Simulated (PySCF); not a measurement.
Isomers of C5H7Cl, one conformer each; single-point electronic energies without zero-point terms and without any empirical dispersion term.

Computed with PySCF at wB97X-D/pcSseg-2, non-relativistic, each on one gas-phase PBE0-D3(BJ)/def2-TZVP geometry that isn't relaxed in the solvent. The solvent is an IEF-PCM continuum (van der Waals radii × 1.2). The model holds no explicit solvent molecules, cavitation or dispersion.

```tsv
isomer	relative energy, gas (kJ/mol)	dipole (D)
`ClC1=CCCC1` (1-chlorocyclopentene)	0.0	1.95
`ClC12CC(C1)C2` (1-chlorobicyclo[1.1.1.]pentane)	149.4	2.31
```

Q: How do the relative energies look in chloroform (ε = 4.711)?

A: 
| isomer | relative energy, solvent (kJ/mol) | E(solvent) − E(gas) (kJ/mol) | dipole in solvent (D) |
| --- | --- | --- | --- |
| `ClC1=CCCC1` (1-chlorocyclopentene) | 0.0 | -6.4 | 2.41 |
| `ClC12CC(C1)C2` (1-chlorobicyclo[1.1.1.]pentane) | 147.6 | -8.1 | 2.86 |

The order is unchanged. Conformers: `[Cl:1][C:2]1=[CH:3][CH2:4][CH2:5][CH2:6]1` with C2–C3–C4–C5 13°, C3–C4–C5–C6 -21°, C4–C5–C6–C2 20°, Cl1–C2–C6–C5 170°. `ClC12CC(C1)C2` (1-chlorobicyclo[1.1.1.]pentane) gains most from the continuum, and it has the largest gas-phase dipole. The gains span 1.7 kJ/mol, the gas-phase energies 149.4 kJ/mol.

Cost: 4 timed runs behind this (wB97X-D/pcSseg-2 NMR shielding; inputs of 13 atoms) took 64 to 98 s of wall time each, on one thread of Arm Neoverse N1 or Arm Neoverse V1. The hosts were shared with other jobs.
